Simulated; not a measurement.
Program: an electronic-structure code.

The input (input.yaml):

```yaml
crystal:
  periodic: [false, false, false]
  atoms:
    - { symbol: B, position_ang: [0.246441, 0.0, 0.274091] }
    - { symbol: H, position_ang: [-0.013738, 0.0, 1.444574] }
    - { symbol: Cl, position_ang: [1.904795, 0.0, -0.278139] }
    - { symbol: F, position_ang: [-0.713798, 0.0, -0.618526] }
basis:
  gaussian: { orbitals: def2-SVP }
hamiltonian:
  xc: r2scanh
neb:
  order_check: false
  images: 7
  f_tol: 0.05
  max_iterations: 8
  max_displacement: 0.5
  optimiser: fire
  final_atoms:
    - { symbol: B, position_ang: [-0.69920555, 0.0006628, -0.16021424] }
    - { symbol: H, position_ang: [1.38862119, -0.00025805, 0.56642368] }
    - { symbol: Cl, position_ang: [2.62093714, -0.00017406, 0.9914998] }
  initial_path: idpp
```

Launched with:

```bash
$ dft run input.yaml --threads 1 --pin off --max-ram 2048MiB --backend cpu --events-out ev --progress --plain --runs-dir out
```

What happens when this is run?

The input was rejected before any iteration.

```
Error: invalid value for `neb.final_atoms`: lists 3 atoms but crystal.atoms has 4 — the final endpoint must contain the same atoms in the same order
```

Timing: the r2SCANh/def2-SVP path search behind this (4 atoms in its input) lasted 0.03 s of wall time on one thread of Arm Neoverse V1. The host was shared with other jobs. The program was a development build.
